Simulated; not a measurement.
Input file for the program: R-PBE0/def2-TZVPPD on C3H9N (SMILES CN(C)C). Files ending in .json are basis or fitting sets from the Basis Set Exchange.

Input:
```yaml
crystal:
  periodic: [false, false, false]
  atoms:
    - {symbol: C, position_ang: [-0.97427845, -0.27799240, 4.60762566]}
    - {symbol: N, position_ang: [0.11570480, -0.10150212, 3.63322971]}
    - {symbol: C, position_ang: [0.87997766, -1.35208443, 3.48973272]}
    - {symbol: C, position_ang: [1.00450091, 0.99465753, 4.05409953]}
    - {symbol: H, position_ang: [-0.57548535, -0.53669553, 5.59481237]}
    - {symbol: H, position_ang: [-1.63610817, -1.07187837, 4.26702633]}
    - {symbol: H, position_ang: [-1.54480678, 0.64585274, 4.68026499]}
    - {symbol: H, position_ang: [1.33389371, -1.64223480, 4.44382089]}
    - {symbol: H, position_ang: [1.66231808, -1.21220778, 2.74632117]}
    - {symbol: H, position_ang: [0.21415595, -2.14382152, 3.15194176]}
    - {symbol: H, position_ang: [1.46173168, 0.77375015, 5.02500255]}
    - {symbol: H, position_ang: [1.78681869, 1.12932908, 3.30971456]}
    - {symbol: H, position_ang: [0.42965785, 1.91574860, 4.12780276]}
basis:
  gaussian:
    orbitals: def2-TZVPPD.json
hamiltonian:
  xc: {name: PBE0}
scf: {lower_state_search: off}
```

Q: Give the final energy of this run.

A: -174.3210 hartree.

Q: How many basis functions does it have, and what does it roughly cost on one machine?

A: 301 functions; very roughly 7 core-seconds.
